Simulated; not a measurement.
Start from `C=CC(C)Cl` and change one atom or group to get `C=CC(Cl)OC`.

PBE0-D4/def2-TZVP geometries, multiplicity 1. Each molecule was computed in one conformer, which needn't be the lowest.

```tsv
property	`C=CC(C)Cl`
HOMO–LUMO gap (PBE/def2-TZVPP) / eV	5.24
size of the dipole moment (PBE/def2-TZVPP) / D	1.94
size of the dipole moment (B3LYP/def2-TZVPP) / D	2.01
HOMO–LUMO gap (PBE0/def2-TZVPP) / eV	7.47
LUMO energy (PBE0/def2-TZVPP) / eV	-0.34
HOMO energy (ωB97M-V/def2-TZVPP) / eV	-10.05
```

Question: Give the same properties after the change, and the shifts. (An estimate is asked.)

Answer: The calculation gave: 
```tsv
property	`C=CC(Cl)OC`	shift
HOMO–LUMO gap (PBE/def2-TZVPP) / eV	5.21	-0.03
size of the dipole moment (PBE/def2-TZVPP) / D	1.98	0.04
size of the dipole moment (B3LYP/def2-TZVPP) / D	2.02	0.01
HOMO–LUMO gap (PBE0/def2-TZVPP) / eV	7.40	-0.07
LUMO energy (PBE0/def2-TZVPP) / eV	-0.43	-0.09
HOMO energy (ωB97M-V/def2-TZVPP) / eV	-10.07	-0.02
```

Dipoles are sizes alone; their direction can turn.

B3LYP here is the variant with VWN-RPA as its local correlation; programs differ in this.

Positive LUMOs are unbound, so they and the gaps depend on the basis.

Wall-clock times of runs on species here (12 to 13 atoms): PBE0-D4/def2-TZVPP single point (2 runs), 3.2 to 7 s each on 2 to 4 threads, plus one NVIDIA H100 GPU for one of the runs; PBE0-D4/def2-TZVP vibrational analysis, 2.8 min on 4 threads. They ran on AMD EPYC 7R13 or Arm Neoverse V1. The hosts and some GPUs were shared with other jobs. The program was a development build.
